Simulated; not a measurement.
The (100) face of silicon in a growth gas of 100 Torr H2 and 2 Torr HCl at 1100 K. For the counts of H and Cl on the top face that lie lowest in this gas, and for the bare face, the lowest of the starts tried (cell area 29.9 Å²). G₀ is the top face's excess energy a cell: the slab's energy less bulk crystal, ½ H2 and ½ Cl2 at 0 K for each atom, less the H-closed bottom (half the excess of the slab with H on both faces). Vibrations of the surface, zero-point energies and the entropy of mixing on the surface are left out, and the structures are those that fit small cells.

Level of theory: PBE (plane waves to 420 eV, PAW).

```csv
structure (named by its start),H,Cl,G₀ (eV a cell)
"1 pair of surface atoms bonded, no caps (held to its start's symmetry)",0,0,2.42
"1 pair of surface atoms bonded, H on 1 of 2 dangling bonds, none on a paired Si atom of the top plane (ends with 0.4 μB) (held to its start's symmetry)",1,0,1.60
"1 pair of surface atoms bonded, H on every dangling bond",2,0,0.48
"unpaired: 0 pairs of surface atoms bonded, H on every dangling bond",4,0,0.60
"1 pair of surface atoms bonded, Cl on 1 of 2 dangling bonds, none on a paired Si atom of the top plane (ends with 0.4 μB) (held to its start's symmetry)",0,1,0.03
"1 pair of surface atoms bonded, Cl on a paired Si atom of the top plane, H on the other dangling bond",1,1,-1.08
"1 pair of surface atoms bonded, Cl on every dangling bond",0,2,-2.60
```

Gas data: H2 has Θ_rot = 85.35 K, σ = 2, Θ_vib = 5987 K; HCl has Θ_rot = 15.02 K, σ = 1, Θ_vib = 4152 K; ½ H2 + ½ Cl2 → HCl gives -0.913 eV at this level.

**Question.** Find the chemical potentials of H and Cl in this gas, then the surface energy of each structure. Which one does the gas favour?

**Answer.** For an ideal gas μ = −kT ln(q_t q_r q_v) with q_t = (2πmkT/h²)^(3/2) kT/p, q_r = T/(σΘ_rot), q_v = 1/(1 − e^(−Θ_vib/T)); kT = 0.0948 eV. H2: q_t = 2.24e7, q_r = 6.44, q_v = 1.004, μ = -1.781 eV, so Δμ(H) = -0.891 eV. HCl: q_t = 8.60e10, q_r = 73.2, q_v = 1.023, μ = -2.796 eV, so Δμ(Cl) = -0.913 + (-2.796) − (-0.891) = -2.818 eV. With γ = (G₀ − n_H Δμ(H) − n_Cl Δμ(Cl))/A and 1 eV/Å² = 16.02 J/m²: 0 H, 0 Cl: 1.30 J/m²; 1 H, 0 Cl: 1.33 J/m²; 2 H, 0 Cl: 1.21 J/m²; 4 H, 0 Cl: 2.23 J/m²; 0 H, 1 Cl: 1.53 J/m²; 1 H, 1 Cl: 1.41 J/m²; 0 H, 2 Cl: 1.63 J/m². Lowest: 1 pair of surface atoms bonded, H on every dangling bond, by 0.08 J/m².

Left out: 1 run of this family that did not converge or found no flat vacuum level.

Loss of hydrogen. Without HCl the H-covered start (2 H) and the lowest bare one cross where Δμ(H) = (G₀(H) − G₀(bare))/n_H = -0.97 eV; at 100 Torr H2 the formula above reaches that value near 1180 K. Above it the bare face is lower. The bare row is the best of small cells; a real clean face may reconstruct on a larger one and lie lower, which would bring the crossing down, and partly covered structures and the entropy of mixing smear the change over a range of temperature.
